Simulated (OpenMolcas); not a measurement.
# CN (SMILES [C]#N): a chain of runs

Wanted: a single-point energy (UHF/STO-3G), then a single-point energy (CASSCF(5,5)/STO-3G), then the energy (CASPT2(5,5)/STO-3G), then a single-point energy (SC-NEVPT2(5,5)/STO-3G), then the energy (MRCI(5,5)/STO-3G) of CN. 

The calculation is run with OpenMolcas 26.06.

3 further runs of the same task are left out: 3 set aside as unsound or not needed.

### Step 1. The system as given

The species is CN (2 atoms), meant as a doublet with charge 0. SMILES: `[C]#N`. The C1–N2 distance was set to 1.450 Å, away from the relaxed value.

Bond lengths: C1–N2 1.450 Å.

### Step 2. The energy at UHF/STO-3G (run 1)

Contents of step1.inp:

```
* CN Hartree-Fock

&GATEWAY
  BasLib = $CurrDir
  Coord
  2
  angstrom
  C        0.743434      -0.240611       0.382817
  N       -0.495600       0.160400      -0.255200
  Basis = STO-3G
  Group = NoSym

&SEWARD

&SCF
  UHF
  Spin = 2
  Scramble = 0.25
  PrOrbitals = 1 1
```

The basis set STO-3G is read from a file made from the Basis Set Exchange's data (not shown).

Launch:

```sh
export MOLCAS_MEM=1860
pymolcas step1.inp > step1.log
```

Output:

```text
--- Start Module: gateway ---
[...]
--- Stop Module: gateway /rc=_RC_ALL_IS_WELL_ ---
--- Start Module: seward ---
[...]
      Basis functions           10
--- Stop Module: seward /rc=_RC_ALL_IS_WELL_ ---
--- Start Module: scf ---
[...]
       Convergence after  41 Iterations
[...]
::    Total SCF energy                                -90.9952691165
[...]
      Total spin, S                                     1.0857442431
[...]
      Total electronic charge=   13.000000
      Total            charge=   -0.000000
[...]
      Dipole Moment (debye):
      Origin of the operator (angstrom)=    0.0762   -0.0247    0.0392
                   X=  1.1858E+00               Y= -3.8381E-01               Z=  6.1064E-01           Total=  1.3880E+00
      Quadrupole Moment (debye*angstrom):
[...]
--- Stop Module: scf /rc=_RC_ALL_IS_WELL_ ---
[...]
```

Run time: 2.3 s. Hardware: 1 thread of Arm Neoverse V1, shared host; peak memory 0.37 GiB.

### Step 3. A single-point energy at CASSCF(5,5)/STO-3G (run 2)

Contents of step2.input:

```
&gateway
baslib=$CurrDir
coord
2
angstrom
C        0.743434      -0.240611       0.382817
N       -0.495600       0.160400      -0.255200
basis=STO-3G
group=NoSym
&seward
&rasscf
fileorb=$CurrDir/step1.UnaOrb
spin=2
nactel=5 0 0
inactive=4
ras2=5
orblisting=Nothing
```

The basis set STO-3G is read from a file made from the Basis Set Exchange's data (not shown).

Launch:

```sh
export MOLCAS_MEM=1860
pymolcas step2.input > step2.log
```

Output:

```text
--- Start Module: gateway ---
[...]
--- Stop Module: gateway /rc=_RC_ALL_IS_WELL_ ---
--- Start Module: seward ---
[...]
      Basis functions           10
--- Stop Module: seward /rc=_RC_ALL_IS_WELL_ ---
--- Start Module: rasscf ---
[...]
      Number of active orbitals                  5
[...]
      Spin quantum number                      0.5
[...]
      Active orbitals                            5
[...]
      Number of CSFs                            75
[...]
      Number of root(s) required                 1
[...]
      Convergence after 13 iterations
[...]
      printout of CI-coefficients larger than  0.05 for root  1
      energy=     -91.042774
      conf/sym  11111     Coeff  Weight
             1  22u00  -0.84353 0.71153
             6  2udu0  -0.18951 0.03591
             9  u2d0u  -0.18951 0.03591
            16  2uud0  -0.10169 0.01034
            19  u2u0d  -0.10169 0.01034
            30  20u20  -0.24301 0.05905
[...]
      Natural orbitals and occupation numbers for root  1
      sym 1:   1.735889   1.735889   1.000000   0.264111   0.264111
      ************************************************************************************************************************
      *                                                    Final results                                                     *
[...]
::    RASSCF root number  1 Total energy:    -91.04277432
[...]
      Total electronic charge=   13.000000
      Total            charge=   -0.000000
[...]
      Dipole Moment (debye):
      Origin of the operator (angstrom)=    0.0762   -0.0247    0.0392
                   X=  1.2230E+00               Y= -3.9590E-01               Z=  6.2982E-01           Total=  1.4315E+00
      Quadrupole Moment (debye*angstrom):
[...]
--- Stop Module: rasscf /rc=_RC_ALL_IS_WELL_ ---
[...]
```

Wall time 1.9 s (1 thread of Arm Neoverse V1, shared host); peak memory 0.37 GiB.

### Step 4. A single-point energy at CASPT2(5,5)/STO-3G (run 3)

Contents of step3.inp:

```
* CN CASPT2

&GATEWAY
 BASLIB=$CurrDir
 COORD
 2
 angstrom
 C        0.743434      -0.240611       0.382817
 N       -0.495600       0.160400      -0.255200
 BASIS=STO-3G
 GROUP=NoSym

&SEWARD

&RASSCF
 FILEORB=$CurrDir/step2.RasOrb
 SPIN=2
 NACTEL=5 0 0
 INACTIVE=4
 RAS2=5
 ORBLISTING=Nothing

&CASPT2
 IMAGINARY=0.1
 FROZEN=2
```

The basis set STO-3G is read from a file made from the Basis Set Exchange's data (not shown).

Launch:

```sh
export MOLCAS_MEM=1860
pymolcas step3.inp > step3.log
```

Output:

```text
--- Start Module: gateway ---

                                              &GATEWAY

                       available to each process: 1.9 GB of memory, 1 thread

 Basis Set     1 Label: C.STO-3G
 Basis set is read from library:.
 basistype.tbl is not found

 Basis Set     2 Label: N.STO-3G
 Basis set is read from library:.
 basistype.tbl is not found

++    Symmetry information:
      ---------------------

                    Character Table for C1

                             E
                    a        1  x, y, xy, Rz, z, xz, Ry, yz, Rx, I
--

++    Basis set information:
      ----------------------

      Basis set label: C.STO-3G.........

[... 84 lines left out ...]
      Nuclear repulsion energy =   15.32577506
[... 84 lines left out ...]
      Note: transformation to natural orbitals
[... 4 lines left out ...]
      conf/sym  11111     Coeff  Weight
[... 13 lines left out ...]
++    Final optimization conditions:
[... 16 lines left out ...]
::    RASSCF root number  1 Total energy:    -91.04277432
[... 57 lines left out ...]
      Natural orbitals for root   1 are written to the RASORB.1 file
[... 53 lines left out ...]
      Imaginary shift                            0.10
[... 11 lines left out ...]
++ CASPT2 computation for group   1

********************************************************************************
 Multi-State initialization phase begins for group   1
--------------------------------------------------------------------------------
********************************************************************************
 Compute H0 matrices for state    1
--------------------------------------------------------------------------------
--------------------------------------------------------------------------------
 H0 matrices have been computed.

********************************************************************************
  CASPT2 EQUATION SOLUTION
--------------------------------------------------------------------------------
 Invalid disk address                    -8
 I/O error in DaFile_checkarg
 Unit =                    45

--- Stop Module: caspt2 /rc=-6 ---

.########################.
.# Non-zero return code #.
.########################.

    Timing: Wall=1.51 User=1.12 System=0.38
```

Run time: 1.8 s. Hardware: 1 thread of Arm Neoverse V1, shared host; peak memory 0.37 GiB.

The job broke off with an error.

### Step 5. The energy at SC-NEVPT2(5,5)/STO-3G (run 4)

Contents of step4.input:

```
>>> EXPORT MOLCAS_PRINT=2

&gateway
  baslib=$CurrDir
  coord
  2
  angstrom
  C        0.743434      -0.240611       0.382817
  N       -0.495600       0.160400      -0.255200
  basis=STO-3G
  group=NoSym

&seward

&rasscf
  fileorb=$CurrDir/step2.RasOrb
  spin=2
  nactel=5 0 0
  inactive=4
  ras2=5
  orblisting=Nothing

&caspt2
  sc-nevpt2
  frozen=2
```

The basis set STO-3G is read from a file made from the Basis Set Exchange's data (not shown).

Launch:

```sh
export MOLCAS_MEM=1860
pymolcas step4.input > step4.log
```

Output:

```text
--- Start Module: gateway ---
[...]
--- Stop Module: gateway /rc=_RC_ALL_IS_WELL_ ---
[...]
      Basis functions           10
[...]
--- Start Module: rasscf ---
[...]
      Number of active orbitals                  5
[...]
      Spin quantum number                      0.5
[...]
      Active orbitals                            5
[...]
      Number of CSFs                            75
[...]
      Number of root(s) required                 1
[...]
      Convergence after  4 iterations
[...]
      printout of CI-coefficients larger than  0.05 for root  1
      energy=     -91.042774
      conf/sym  11111     Coeff  Weight
             1  22u00  -0.84353 0.71154
             6  2udu0  -0.18951 0.03591
             9  u2d0u  -0.18951 0.03591
            16  2uud0  -0.10169 0.01034
            19  u2u0d  -0.10169 0.01034
            30  20u20  -0.24301 0.05905
[...]
      Natural orbitals and occupation numbers for root  1
      sym 1:   1.735891   1.735891   1.000000   0.264109   0.264109
      ************************************************************************************************************************
      *                                                    Final results                                                     *
[...]
::    RASSCF root number  1 Total energy:    -91.04277432
[...]
      Total electronic charge=   13.000000
      Total            charge=   -0.000000
[...]
      Dipole Moment (debye):
      Origin of the operator (angstrom)=    0.0762   -0.0247    0.0392
                   X=  1.2230E+00               Y= -3.9593E-01               Z=  6.2983E-01           Total=  1.4315E+00
      Quadrupole Moment (debye*angstrom):
[...]
--- Stop Module: rasscf /rc=_RC_ALL_IS_WELL_ ---
--- Start Module: caspt2 ---
[...]
 ###    WARNING: User changed nr of frozen orbitals.                         ###
 ###############################################################################
[...]
      E2 (Variational):          -0.0515435917
[...]
      E2 (Variational):          -0.0503448061
      Total energy:             -91.0931191273
[...]
      Reference weight:           0.97289
[...]
::    SC-NEVPT2 Root  1     Total energy:    -91.09311913
[...]
--- Stop Module: caspt2 /rc=_RC_ALL_IS_WELL_ ---
[...]
```

Wall time 1.8 s (1 thread of Arm Neoverse V1, shared host); peak memory 0.37 GiB.

### Step 6. A single-point energy at MRCI(5,5)/STO-3G (run 5)

Contents of step5.inp:

```
&GATEWAY
  BASLIB=$CurrDir
  COORD
  2
  angstrom
  C        0.743434      -0.240611       0.382817
  N       -0.495600       0.160400      -0.255200
  BASIS=STO-3G
  GROUP=NoSym

&SEWARD

&RASSCF
  FILEORB=$CurrDir/step2.RasOrb
  SPIN=2
  NACTEL=5 0 0
  INACTIVE=4
  RAS2=5
  ORBLISTING=Nothing

&MOTRA
  LUMORB
  FROZEN=2

&GUGA
  ELECTRONS=9
  SPIN=2
  INACTIVE=2
  ACTIVE=5
  CIALL=1

&MRCI
  SDCI
```

The basis set STO-3G is read from a file made from the Basis Set Exchange's data (not shown).

Launch:

```sh
export MOLCAS_MEM=1860
pymolcas step5.inp > step5.log
```

Output:

```text
--- Start Module: gateway ---
[...]
--- Stop Module: gateway /rc=_RC_ALL_IS_WELL_ ---
[...]
      Basis functions           10
[...]
      Number of active orbitals                  5
[...]
      Spin quantum number                      0.5
[...]
      Active orbitals                            5
[...]
      Number of CSFs                            75
[...]
      Number of root(s) required                 1
[...]
      Convergence after  4 iterations
[...]
      printout of CI-coefficients larger than  0.05 for root  1
      energy=     -91.042774
      conf/sym  11111     Coeff  Weight
             1  22u00  -0.84353 0.71154
             6  2udu0  -0.18951 0.03591
             9  u2d0u  -0.18951 0.03591
            16  2uud0  -0.10169 0.01034
            19  u2u0d  -0.10169 0.01034
            30  20u20  -0.24301 0.05905
[...]
      Natural orbitals and occupation numbers for root  1
      sym 1:   1.735891   1.735891   1.000000   0.264109   0.264109
      ************************************************************************************************************************
      *                                                    Final results                                                     *
[...]
::    RASSCF root number  1 Total energy:    -91.04277432
[...]
      Dipole Moment (debye):
      Origin of the operator (angstrom)=    0.0762   -0.0247    0.0392
                   X=  1.2230E+00               Y= -3.9593E-01               Z=  6.2983E-01           Total=  1.4315E+00
      Quadrupole Moment (debye*angstrom):
[...]
      *** WARNING: Default frozen orbitals is overwritten by user input.
      *** Default values:   2
[...]
--- Start Module: guga ---
[...]
--- Stop Module: guga /rc=_RC_ALL_IS_WELL_ ---
--- Start Module: mrci ---
[...]
       (But an ACPF correction will be computed)
       USE THE DEFAULT ACPF G-VALUE GFAC=  0.22222222222222221
[...]
                      CI ENERGY:   -91.12325718
[...]
                ACPF CORRECTION:    -0.00886716
[...]
      Total electronic charge=   13.000000
      Total            charge=   -0.000000
[...]
     ACPF CORRECTION:     -0.00886716
[...]
  CI State   1     Total energy:    -91.12325718     QDav:     -0.01177117     QACPF:     -0.00886716
[...]
--- Stop Module: mrci /rc=_RC_ALL_IS_WELL_ ---
[...]
```

Run time: 2.6 s. Hardware: 1 thread of Arm Neoverse V1, shared host; peak memory 0.37 GiB.

### Step 7. Summary of results

| quantity | value |
| --- | --- |
| run 1, UHF/STO-3G: total energy | -90.99527 Eh |
| run 1, UHF/STO-3G: dipole moment | 1.39 D |
| run 1, UHF/STO-3G: HOMO energy (highest over α and β) | -11.11 eV |
| run 1, UHF/STO-3G: LUMO energy (lowest over α and β) | 4.56 eV |
| run 1, UHF/STO-3G: ⟨S²⟩ | 2.265 |
| run 2, CASSCF(5,5)/STO-3G: total energy | -91.04277 Eh |
| run 2, CASSCF(5,5)/STO-3G: dipole moment (CASSCF density) | 1.43 D |
| run 4, SC-NEVPT2(5,5)/STO-3G: total energy | -91.09312 Eh |
| run 4, SC-NEVPT2(5,5)/STO-3G: dipole moment (CASSCF density) | 1.43 D |
| run 5, MRCI(5,5)/STO-3G: total energy | -91.12326 Eh |
| run 5, MRCI(5,5)/STO-3G: dipole moment (CASSCF density) | 1.43 D |
| run 3, CASPT2(5,5)/STO-3G | no result (crashed) |

What this shows: ⟨S²⟩ (run 1, UHF/STO-3G) is 2.26 where a pure doublet has 0.75: the reference is spin-contaminated. 1 of the 5 runs did not end normally.
